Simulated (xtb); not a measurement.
xtb input:

```bash
xtb mol.xyz --gfn 2 --sp --chrg 1 --uhf 1
```
mol.xyz:
```
3

C     -0.00000000    -0.00000000    -0.73641303
N      0.00000000     0.00000000     0.42763309
H      0.00000000     0.00000000     1.42504654
```

Q: Which total energy does the run end on?

A: -4.85111 Eh (GFN2-xTB).
